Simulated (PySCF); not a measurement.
Choosing a molecule for a target property.

Each SMILES stands for a single optimised conformer of the isolated species, non-relativistic unless stated; the electronic structure was computed with PySCF and density fitting.

The conformers computed, where there is a choice (atom-mapped SMILES and torsion angles):
- `[CH3:1][CH2:2][S:3][S:4][CH3:5]`: C1–C2–S3–S4 -66°, C2–S3–S4–C5 -90°
- `[CH3:1][CH2:2][C:3](=[O:4])[O:5][CH3:6]`: C1–C2–C3–O4 0°, C2–C3–O5–C6 180°

The conformers of `CCC1CCCC1` aren't listed.

(1) Wanted: HOMO energy between -7 eV and -6.8 eV (PBE0/pcSseg-1) and HOMO–LUMO gap below 9 eV (PBE0/pcSseg-1), at GFN2-xTB geometries. Which candidate meets both?
A. `CCC1CCCC1` (C7H14)
B. `c1nnccc1` (C4H4N2)
C. `CO` (CH4O)
D. `CCC(=O)OC` (C4H8O2)
E. `CCSSC` (C3H8S2)
F. `N=[SiH2]` (H3NSi)

(2) Wanted: smallest rotational constant above 10 GHz (GFN2-xTB) and dipole moment above 2 D (PBE0/pcSseg-1), at GFN2-xTB geometries. Which candidate meets both?
A. `CCSSC` (C3H8S2)
B. `CO` (CH4O)
C. `N=[SiH2]` (H3NSi)
D. `C1=CC=NN=C1` (C4H4N2)

## Answers

(1) E. Computed values:
| species | HOMO energy | HOMO–LUMO gap |
| --- | --- | --- |
| CCC1CCCC1 (C7H14) | -8.65 eV | 10.04 eV |
| CCC(=O)OC (C4H8O2) | -7.97 eV | 8.45 eV |
| CO (CH4O) | -7.71 eV | 9.19 eV |
| N=[SiH2] (H3NSi) | -7.55 eV | 5.99 eV |
| CCSSC (C3H8S2) | -6.84 eV | 6.78 eV |
| c1nnccc1 (C4H4N2) | -6.68 eV | 5.21 eV |

(2) C. Computed values:
| species | smallest rotational constant | dipole moment |
| --- | --- | --- |
| CCSSC (C3H8S2) | 1.733 GHz | 2.18 D |
| C1=CC=NN=C1 (C4H4N2) | 3.111 GHz | 4.20 D |
| N=[SiH2] (H3NSi) | 14.775 GHz | 2.34 D |
| CO (CH4O) | 24.323 GHz | 1.75 D |

Cost: 6 timed runs behind this (PBE0/pcSseg-1 NMR shielding; inputs of 5 to 21 atoms) took 1.6 to 20 s of wall time each (median 8.8 s), on one thread of Intel Xeon at 2.3 GHz (where recorded). Some hosts were shared, so the times are rough.
